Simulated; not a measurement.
## Worked example: CHFO + C4H11N → CH3NO + C4H9F

Species: CHFO (formyl fluoride) `O=CF`, singlet; C4H11N `CCCCN`, singlet; CH3NO (formamide) `NC=O`, singlet; C4H9F (1-fluorobutane) `CCCCF`, singlet. The partners trade F for NH2; both sit on C, so the bond types are kept.

Shapes, held fixed at every level: PBE0-D4/def2-TZVP. Flexible molecules stand in one conformer, not always the lowest. Programs: an electronic-structure code. Electronic energies: no zero-point or thermal term.

At CCSD(T)/CBS estimate; 1 Eh = 2625.50 kJ/mol:

| species | energy (Eh) |
| --- | --- |
| CHFO | -213.608266 |
| C4H11N | -213.537667 |
| CH3NO | -169.734352 |
| C4H9F | -257.423268 |

**Question.** Work out ΔE of the reaction at this level.

**Answer.** 
1. Products less reactants: (-169.734352) + (-257.423268) − [(-213.608266) + (-213.537667)] = -0.011687 Eh = -30.7 kJ/mol.

Other levels give -40.1 (B3LYP-D4/def2-TZVPP) to -25.8 kJ/mol (MP2/def2-TZVPP). No measured value is set beside it here. The CBS estimate extrapolates MP2 from def2-TZVPP and def2-QZVPP and adds CCSD(T) − MP2 in the triple-zeta set, cores frozen.

Cost: 27 of the runs behind this (inputs of 4 to 16 atoms) took 0.3 s to 5.5 min of wall time each (median 3.3 s), on 4 threads of various AMD EPYC, Arm Neoverse and Intel Xeon processors. The hosts were shared, so the times are rough. The program was a development build.
